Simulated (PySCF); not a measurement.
Substituent effects on chemical shifts

Parent skeleton `[cH:1]1[cH:2][cH:3][n:4][cH:5][cH:6]1`; one hydrogen on atom 2 is replaced by X. Hydrogens on one atom are averaged.

Rapidly exchanging positions averaged, isolated molecule, one computed conformer, non-relativistic. Geometry from GFN2-xTB; NMR shieldings at PBE0/pcSseg-1/GIAO; PySCF 2.14.0 with density-fitted response routines.

δ = σ(ref) − σ, references computed at the same level: 13C, 1H against TMS; 15N vs NH3.

Parent (X = H): C1 141.4, C2 128.5, C3 156.1, N4 361.9, C5 156.1, C6 128.5, H(C1) 7.93, H(C3) 9.00, H(C5) 9.00 ppm. Effects are Δδ = δ(X) − δ(H), positive for deshielding.

Problem. Give Δδ (ppm) for X = COCH3, C2H5, CH=NMe, F, SO2CH3, SO3H, OCHO, C(S)CH3, NHSiH3.

Solution. 
| X | SMILES | C1 | C2 | C3 | N4 | C5 | C6 | H(C1) | H(C3) | H(C5) |
| --- | --- | --- | --- | --- | --- | --- | --- | --- | --- | --- |
| COCH3 | CC(=O)c1cccnc1 | +1.5 | +6.4 | +0.1 | -3.4 | +3.4 | +0.3 | +0.90 | +0.42 | +0.09 |
| C2H5 | CCc1cccnc1 | -0.5 | +17.0 | -0.7 | +1.1 | -2.9 | -0.2 | -0.21 | -0.15 | -0.17 |
| CH=NMe | C/N=C/c1cccnc1 | -0.7 | +8.0 | +1.7 | -3.4 | +1.5 | +0.2 | +1.02 | -0.10 | -0.04 |
| F | Fc1cccnc1 | -12.7 | +40.8 | -11.6 | +7.3 | -5.0 | +0.8 | -0.29 | -0.10 | -0.21 |
| SO2CH3 | CS(=O)(=O)c1cccnc1 | -0.1 | +16.6 | -1.5 | +1.2 | +3.8 | -0.1 | +0.45 | +0.32 | +0.20 |
| SO3H | O=S(=O)(O)c1cccnc1 | -0.3 | +13.2 | -3.4 | +1.0 | +4.3 | +0.1 | +0.50 | +0.35 | +0.21 |
| OCHO | O=COc1cccnc1 | -7.9 | +26.4 | -9.0 | +1.9 | -3.2 | +0.1 | +1.20 | -0.16 | -0.16 |
| C(S)CH3 | CC(=S)c1cccnc1 | +4.1 | +11.3 | -5.7 | -5.2 | +4.1 | -0.1 | +1.17 | +0.37 | +0.08 |
| NHSiH3 | [SiH3]Nc1cccnc1 | -14.3 | +18.9 | -17.7 | +1.4 | -11.2 | +0.4 | -0.97 | -0.60 | -0.64 |

Problem. Which position responds most, and to which substituents?

Solution. C2: from +6.4 ppm with COCH3 to +40.8 ppm with F.

Experimental scales use liquid or dissolved standards, which lie at an offset from isolated NH3 (liquid NH3: subtract about 20 ppm). Unscaled 15N shifts of sp2 nitrogen come out 20 to 40 ppm too high even then.

Run times: 10 timed runs behind this (PBE0/pcSseg-1 NMR shielding; inputs of 11 to 17 atoms) took 8 to 41 s of wall time each (median 28 s), on one thread (processor not recorded).
